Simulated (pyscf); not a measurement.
A first-order saddle from PySCF, ωB97X-D3(BJ)/def2-SVP:

```
B
O 1 1.2556
O 1 1.3585 2 143.10
H 3 0.9618 1 114.56 2 -160.01
O 1 1.7403 2 109.97 3 178.68
H 5 0.9699 1 112.03 2 -105.86
H 5 1.0058 6 106.18 1 -101.25
H 7 1.4736 5 144.00 6 109.34
```
Charge 0, spin multiplicity 2.

Surface: doublet, charge 0. Lowest wavenumbers (cm⁻¹): 268i, 144, 313, 360, 421.

Question: Name the species on either side of this saddle.

Answer: HO–B(OH)–OH (SMILES OB(O)O) + H• (SMILES [H]) ⇌ O=B–OH (SMILES O=BO) + H₂O (SMILES O) + H• (SMILES [H]), a concerted fragmentation read from left to right: H–O, B–O broken and H–O formed. At CCSD(T)/def2-TZVPP + ΔMP2(QZVPP) it lies +54.8 kcal/mol from the left side and +0.8 kcal/mol from the right (each side as separated species at their lowest minima found). On the product side the descent ends in a bound adduct (not fully relaxed), 11.1 kcal/mol under the separated species and 10.0 kcal/mol under the saddle at ωB97X-D3(BJ)/def2-TZVP. The same reactants have a lower exit, to H₂O + [HO–B–OH]• (barrier +38.9 kcal/mol at ωB97M-D3(BJ)/def2-TZVP, against +53.6 kcal/mol here). One saddle was located; it need not be the lowest between these sides. The CCSD(T) − MP2 part came from the unnamed code, without density fitting, on the same reference.
